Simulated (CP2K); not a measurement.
**CH4O (methanol): HF/STO-3G**

What is the energy change on altering one bond length of CH4O (methanol) at HF/STO-3G? 

The calculation is run with CP2K 2026.2.

1 further run of the same task is left out (it didn't finish).

## (1) Starting point

CH4O has 6 atoms, charge 0, and is taken as a singlet. SMILES: `CO`. Geometry: relaxed at PBE0-D4/def2-TZVP.

Bond lengths: C1–O2 1.409 Å, C1–H3 1.090 Å, C1–H4 1.097 Å, C1–H5 1.097 Å, O2–H6 0.959 Å. Angles: C1–O2–H6 108.5°, O2–C1–H3 107.0°, O2–C1–H4 112.4°, O2–C1–H5 112.4°, H3–C1–H4 108.1°, H3–C1–H5 108.1°, H4–C1–H5 108.6°.

## (2) A single-point energy at HF/STO-3G

File molecule.inp:

```
&global
    project molecule
    run_type ENERGY
    print_level MEDIUM
&end global

&force_eval
    method Quickstep
    &dft
        basis_set_file_name ./sto_3g.basis
        potential_file_name POTENTIAL
        &qs
            method GAPW
            eps_default 1.0E-10
        &end qs
        &mgrid
            cutoff 280
            rel_cutoff 50
            ngrids 4
        &end mgrid
        &poisson
            periodic NONE
            poisson_solver MULTIPOLE
        &end poisson
        # SCF settings
        &scf
            scf_guess ATOMIC
            eps_scf 1.0E-07
            max_scf 150
            added_mos 5
            &diagonalization
                algorithm STANDARD
            &end diagonalization
            &mixing
                method DIRECT_P_MIXING
                alpha 0.4
            &end mixing
        &end scf
        &xc
            &xc_functional NONE
            &end xc_functional
            &hf
                fraction 1
                &screening
                    eps_schwarz 1.0E-10
                &end screening
                &memory
                    max_memory 1050
                &end memory
            &end hf
        &end xc
        # extra output
        &print
            &moments
                periodic F
                reference COM
                max_moment 1
            &end moments
            &mo ON
                energies T
                occupation_numbers T
                ndigits 6
                &each
                    qs_scf 0
                &end each
                add_last NUMERIC
            &end mo
            &lowdin ON
            &end lowdin
            &hirshfeld OFF
            &end hirshfeld
        &end print
    &end dft
    &subsys
        # vacuum box
        &cell
            abc 8.7 9 9.2
            periodic NONE
        &end cell
        &coord
            SCALED T
            C    0.48902874   0.47583889   0.46537500
            O    0.48022414   0.53405000   0.60730978
            H    0.39979885   0.39128333   0.45611413
            H    0.60020115   0.42292778   0.44325543
            H    0.46784483   0.56048333   0.38192935
            H    0.55805172   0.60871667   0.61807065
        &end coord
        &kind C
            basis_set STO-3G
            potential ALL
            lebedev_grid 194
            radial_grid 100
        &end kind
        &kind O
            basis_set STO-3G
            potential ALL
            lebedev_grid 194
            radial_grid 100
        &end kind
        &kind H
            basis_set STO-3G
            potential ALL
            lebedev_grid 194
            radial_grid 100
        &end kind
    &end subsys
&end force_eval
```

Started as:

```bash
$ OMP_NUM_THREADS=1 cp2k.psmp -i molecule.inp -o molecule.out
```

The log of the run:

```text
CP2K| version string:                                       CP2K version 2026.2
 CP2K| Input file name                                              molecule.inp

 GLOBAL| Basis set file name                                      ./sto_3g.basis
 GLOBAL| Potential file name                                           POTENTIAL
 GLOBAL| Coordinate file name                                      __STD_INPUT__
 GLOBAL| Method name                                                        CP2K
 GLOBAL| Project name                                                   molecule
 GLOBAL| Run type                                                         ENERGY
 GLOBAL| FFT library                                                       FFTW3
 GLOBAL| Diagonalization library                                       ScaLAPACK
 GLOBAL| Global print level                                               MEDIUM
 GLOBAL| Total number of message passing processes                             1
 GLOBAL| Number of threads for this process                                    1
 GLOBAL| CPU model name                                                  UNKNOWN

 CELL| Volume [angstrom^3]:                                           720.360000
 CELL| Vector a [angstrom]:       8.700     0.000     0.000   |a| =     8.700000
 CELL| Vector b [angstrom]:       0.000     9.000     0.000   |b| =     9.000000
 CELL| Vector c [angstrom]:       0.000     0.000     9.200   |c| =     9.200000
 CELL| Angle (b,c), alpha [degree]:                                    90.000000
 CELL| Angle (a,c), beta  [degree]:                                    90.000000
 CELL| Angle (a,b), gamma [degree]:                                    90.000000
 CELL| Numerically orthorhombic:                                             YES
 CELL| Periodicity                                                          NONE

 GENERATE|  Preliminary Number of Bonds generated:                             0
 GENERATE|  Achieved consistency in connectivity generation.

 PW_GRID| Information for grid number                                          1
 PW_GRID| Cutoff [a.u.]                                                     37.6
 PW_GRID| spherical cutoff:                                                   NO
 PW_GRID|   Bounds   1              0      49                Points:          50
 PW_GRID|   Bounds   2              0      49                Points:          50
 PW_GRID|   Bounds   3              0      49                Points:          50
 PW_GRID| Volume element (a.u.^3)  0.3889E-01     Volume (a.u.^3)      4861.2303
 PW_GRID| Grid span                                                    HALFSPACE

 DFT| Spin restricted Kohn-Sham (RKS) calculation                            RKS
 DFT| Multiplicity                                                             1
 DFT| Number of spin states                                                    1
 DFT| Charge                                                                   0
 DFT| Self-interaction correction (SIC)                                       NO
 DFT| Cutoffs: density                                              1.000000E-10
 DFT|          gradient                                             1.000000E-10
 DFT|          tau                                                  1.000000E-10
 DFT|          cutoff_smoothing_range                               0.000000E+00
 DFT| XC density smoothing                                                  NONE
 DFT| XC derivatives                                                          PW

 FUNCTIONAL| NO EXCHANGE-CORRELATION FUNCTIONAL USED.

[... 204 lines left out ...]
  Step     Update method      Time    Convergence         Total energy    Change
[... 1 line left out ...]
  Decoupling Energy:                                              -0.0000000398
[... 2 lines left out ...]
  Decoupling Energy:                                               0.0000746837
[... 1 line left out ...]
  Decoupling Energy:                                               0.0001525678
[... 1 line left out ...]
  Decoupling Energy:                                               0.0001911710
[... 1 line left out ...]
  Decoupling Energy:                                               0.0002050411
[... 1 line left out ...]
  Decoupling Energy:                                               0.0002074533
[... 1 line left out ...]
  Decoupling Energy:                                               0.0002055216
[... 1 line left out ...]
  Decoupling Energy:                                               0.0002024612
[... 1 line left out ...]
  Decoupling Energy:                                               0.0001912906
[... 1 line left out ...]
  Decoupling Energy:                                               0.0001908695
[... 1 line left out ...]
  Decoupling Energy:                                               0.0001918535
[... 1 line left out ...]
  Decoupling Energy:                                               0.0001910876
[... 1 line left out ...]
  Decoupling Energy:                                               0.0001910836
[... 1 line left out ...]
  Decoupling Energy:                                               0.0001910832
[... 1 line left out ...]
  Decoupling Energy:                                               0.0001910832
[... 2 lines left out ...]
  *** SCF run converged in    15 steps ***

  Electronic density on regular grids:        -14.0718841591        3.9281158409
  Core density on regular grids:                3.9999999999      -14.0000000001
  Hard and soft densities (Lebedev):          -17.3807944397      -13.4526461354
  Total Rho_soft + Rho1_hard - Rho1_soft      -18.0000324633
  Total charge density (r-space):             -14.0000324635
  Total Rho_soft + Rho0_soft (g-space):        -0.0000324995

  Overlap energy of the core charge distribution:               0.00000239118658
  Self energy of the core charge distribution:               -107.66476268239731
  Core Hamiltonian energy:                                    -10.38558925886471
  Hartree energy:                                              34.12847997197259
  Exchange-correlation energy:                                  0.00000000000000
  Hartree-Fock Exchange energy:                               -14.97839728319251

  GAPW| Exc from hard and soft atomic rho1:                     0.00000000000000
  GAPW| local Eh = 1 center integrals:                        -14.64643397337513

  Total energy:                                              -113.54670083467047

 MO| EIGENVALUES AND OCCUPATION NUMBERS
 MO|
 MO|  Index      Eigenvalue [a.u.]        Eigenvalue [eV]             Occupation
 MO|      1             -20.255696            -551.185518               2.000000
 MO|      2             -11.089067            -301.748856               2.000000
 MO|      3              -1.288836             -35.071013               2.000000
[... 10 lines of this table left out ...]
 MO|     14               0.763321              20.771028               0.000000
 MO| Sum:                                                              18.000000
 MO| E(Fermi):           -0.355735 a.u.         -9.680035 eV
 MO| Band gap:            0.944968 a.u.         25.713899 eV

 !-----------------------------------------------------------------------------!
                     Mulliken Population Analysis

 #  Atom  Element  Kind  Atomic population                           Net charge
       1     C        1          6.060199                             -0.060199
       2     O        2          8.306068                             -0.306068
       3     H        3          0.929108                              0.070892
       4     H        3          0.947731                              0.052269
       5     H        3          0.947690                              0.052310
       6     H        3          0.809204                              0.190796
 # Total charge                             18.000000                 -0.000000

 !-----------------------------------------------------------------------------!

 LOWDIN POPULATION ANALYSIS

 #  Atom  Element  Kind  Atomic population                           Net charge
       1     C        1          5.991556                              0.008444
       2     O        2          8.212838                             -0.212838
       3     H        3          0.964259                              0.035741
       4     H        3          0.981179                              0.018821
       5     H        3          0.981157                              0.018843
       6     H        3          0.869012                              0.130988
 # Total charge                             18.000000                 -0.000000

 ELECTRIC/MAGNETIC MOMENTS
  Reference Point [Bohr]              8.00374422      8.63002536      9.34362271
  Charges
    Electronic=    -18.00000000    Core=    18.00000000    Total=    -0.00000000
  Dipoles are based on the traditional operator.
  Dipole moment [Debye]
    X=  0.1006305E+01 Y=  0.4895772E+00 Z= -0.9698088E+00  Total=      1.4808323

 ENERGY| Total FORCE_EVAL ( QS ) energy [hartree]           -113.546700834670474

 MEMORY| Estimated peak process memory [MiB]                                 429

 -------------------------------------------------------------------------------
 ----                             MULTIGRID INFO                            ----
 -------------------------------------------------------------------------------
 count for grid        1:           1530          cutoff [a.u.]          140.00
 count for grid        2:            383          cutoff [a.u.]           46.67
 count for grid        3:            120          cutoff [a.u.]           15.56
 count for grid        4:              4          cutoff [a.u.]            5.19
 total gridlevel count  :           2037

 -------------------------------------------------------------------------------
 -                                                                             -
 -                                T I M I N G                                  -
 -                                                                             -
 -------------------------------------------------------------------------------
 SUBROUTINE                       CALLS  ASD         SELF TIME        TOTAL TIME
                                MAXIMUM       AVERAGE  MAXIMUM  AVERAGE  MAXIMUM
 CP2K                                 1  1.0    0.011    0.011    3.557    3.557
 qs_energies                          1  2.0    0.000    0.000    3.297    3.297
 scf_env_do_scf                       1  3.0    0.000    0.000    3.140    3.140
 scf_env_do_scf_inner_loop           15  4.0    0.001    0.001    3.140    3.140
 fft_wrap_pw1pw2                    171  9.3    0.003    0.003    2.305    2.305
 fft_wrap_pw1pw2_140                 78 10.1    0.027    0.027    2.163    2.163
 qs_ks_update_qs_env                 15  5.0    0.000    0.000    2.139    2.139
 rebuild_ks_matrix                   15  6.0    0.000    0.000    2.138    2.138
 qs_ks_build_kohn_sham_matrix        15  7.0    0.002    0.002    2.138    2.138
 fft3d_s                            172 11.2    1.220    1.220    1.228    1.228
 qs_rho_update_rho_low               16  5.0    0.000    0.000    1.070    1.070
 calculate_rho_elec                  16  6.0    0.042    0.042    1.068    1.068
 density_rs2pw                       16  7.0    0.001    0.001    0.972    0.972
 pw_gather_s                         95 10.8    0.871    0.871    0.871    0.871
 sum_up_and_integrate                15  8.0    0.000    0.000    0.642    0.642
 -------------------------------------------------------------------------------

 -------------------------------------------------------------------------------
```

Wall time 3.9 s (1 thread of Arm Neoverse V1, shared host); peak memory 0.42 GiB.

[end of part 1 of 2]
